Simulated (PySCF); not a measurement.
## Atomic charges against the basis set

C3H4F2.
Numbering: `[CH3:1]/[C:2]([F:3])=[CH:4]\[F:5]` (hydrogens: H6, H7, H8 on C1; H9 on C4)

PBE0 throughout (PySCF), one geometry, spherical d and f functions. Isolated species at its PBE0-D3(BJ)/def2-SVP geometry, gas phase. Atoms taken as equivalent share a column and are averaged.

Mulliken charges (e):

```tsv
basis	functions	C1	C2	F3	C4	F5	H6/H7/H8	H9
STO-3G	29	-0.254	+0.068	-0.080	-0.028	-0.074	+0.095	+0.084
6-31G	53	-0.567	+0.313	-0.320	+0.085	-0.312	+0.203	+0.190
pcSseg-0	53	-0.654	+0.176	-0.355	+0.149	-0.355	+0.262	+0.252
6-31G*	78	-0.623	+0.378	-0.317	+0.063	-0.300	+0.206	+0.180
cc-pVDZ	90	-0.058	+0.006	-0.174	+0.144	-0.172	+0.070	+0.044
def2-SVP	90	-0.035	+0.075	-0.216	+0.131	-0.212	+0.069	+0.051
aug-cc-pVDZ	151	+0.302	+0.368	-0.563	+0.887	-0.493	-0.065	-0.308
6-311+G(2d,p)	159	-0.493	+0.385	-0.285	+0.026	-0.271	+0.165	+0.144
def2-TZVP	179	-0.360	+0.170	-0.191	+0.009	-0.190	+0.144	+0.131
cc-pVTZ	206	-0.296	+0.162	-0.166	+0.010	-0.167	+0.115	+0.112
IGLO-III	215	-0.400	+0.287	-0.246	+0.078	-0.240	+0.138	+0.107
```

IAO charges (e):

```
        basis  functions      C1      C2      F3      C4      F5  H6/H7/H8      H9
       STO-3G         29  -0.421  +0.084  -0.092  -0.048  -0.091    +0.147  +0.129
        6-31G         53  -0.464  +0.232  -0.252  +0.045  -0.248    +0.172  +0.170
     pcSseg-0         53  -0.457  +0.215  -0.240  +0.047  -0.238    +0.170  +0.164
       6-31G*         78  -0.444  +0.249  -0.262  +0.072  -0.258    +0.162  +0.156
      cc-pVDZ         90  -0.445  +0.252  -0.262  +0.067  -0.258    +0.163  +0.158
     def2-SVP         90  -0.435  +0.250  -0.262  +0.071  -0.259    +0.160  +0.155
  aug-cc-pVDZ        151  -0.453  +0.259  -0.275  +0.070  -0.271    +0.168  +0.166
6-311+G(2d,p)        159  -0.455  +0.259  -0.276  +0.071  -0.272    +0.169  +0.167
    def2-TZVP        179  -0.456  +0.261  -0.275  +0.073  -0.272    +0.168  +0.164
      cc-pVTZ        206  -0.457  +0.260  -0.273  +0.071  -0.270    +0.168  +0.164
     IGLO-III        215  -0.457  +0.260  -0.276  +0.071  -0.273    +0.169  +0.166
```

Some averages cover members that differ in this geometry, most widely: H6/H7/H8, Mulliken in aug-cc-pVDZ -0.158 to -0.017 e.

Which scheme is steadiest as the basis changes?

Largest range over the bases for any column: IAO 0.18 e, Mulliken 0.96 e. IAO charges move least and Mulliken charges most, counted in e. Without the minimal STO-3G basis the ranges are IAO 0.05, Mulliken 0.96 e.

How much do the charges still move between the two largest bases, cc-pVTZ and IGLO-III?

At most, over all atoms: Mulliken 0.125 e, IAO 0.003 e.

What do the same runs give for the total energy, the frontier levels and the dipole moment?

```tsv
basis	energy (Eh)	HOMO (eV)	LUMO (eV)	μ (D)
STO-3G	-311.7703	-3.59	4.13	0.38
6-31G	-315.9649	-6.97	0.77	0.70
pcSseg-0	-315.3172	-7.16	0.56	0.61
6-31G*	-316.0338	-6.70	1.06	0.58
cc-pVDZ	-316.0600	-6.84	0.86	0.63
def2-SVP	-315.8058	-6.96	0.74	0.65
aug-cc-pVDZ	-316.0851	-7.10	-0.01	0.70
6-311+G(2d,p)	-316.1459	-7.13	0.38	0.71
def2-TZVP	-316.1768	-7.07	0.54	0.67
cc-pVTZ	-316.1620	-7.01	0.62	0.65
IGLO-III	-316.1826	-7.10	0.44	0.70
```

The dipole is fixed by the density alone, so its range of 0.33 D shows that the density itself changes with the basis, not only its division among atoms.

Timing: 11 timed runs behind this (inputs of 9 atoms) needed 1.8 to 16 s of wall time each (median 5.2 s), on one thread of Arm Neoverse V1. Among them: PBE0/STO-3G NMR shielding, 1.8 s; PBE0/6-31G NMR shielding, 3.2 s; PBE0/def2-SVP NMR shielding, 5 s; PBE0/6-311+G(2d,p) NMR shielding, 10 s; PBE0/def2-TZVP NMR shielding, 13 s; PBE0/IGLO-III NMR shielding, 16 s. Each time covers all that its run computed. The hosts were shared, so the times are rough.
